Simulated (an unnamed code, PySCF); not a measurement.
Complex: C2H4 (SMILES C=C) (first 6 atoms) with C2H2 (SMILES C#C); geometry from B3LYP-D3(BJ)/def2-TZVP.
(charge 0, multiplicity 1):
```xyz
10

C     -0.3878    -0.5642    -0.4190
C      0.3435     0.5412    -0.4330
H      0.0664    -1.5477    -0.4226
H     -1.4705    -0.5308    -0.4056
H     -0.1107     1.5247    -0.4318
H      1.4262     0.5077    -0.4487
C      0.0256     0.0126     3.3421
C      0.0409     0.0209     4.5395
H      0.0131     0.0039     2.2768
H      0.0535     0.0296     5.6019
```

Interaction energies are E(AB) − E(A) − E(B) at the monomers' geometry in the complex; basis-set methods are counterpoise corrected. Rows marked so take none.

Cores are frozen in the correlated methods. CBS(a, b) extrapolates the correlation energy as X⁻³ and adds the Hartree–Fock energy of set b. Rows in 3-21G carry no dispersion term and start afresh at each structure.

Codes used: the unnamed code with Gaussian orbitals; PySCF for 3-21G rows.

**Question.** Estimate the interaction energy that B3LYP/3-21G (no counterpoise) returns for this input.

**Answer.** -10 kJ/mol

**Question.** What interaction energy does HF/aug-cc-pVDZ give?

**Answer.** -1 kJ/mol

**Question.** Predict the interaction energy from MP2/CBS(aug-cc-pVDZ, aug-cc-pVTZ) + ΔCCSD(T)/aug-cc-pVDZ.

**Answer.** -6 kJ/mol
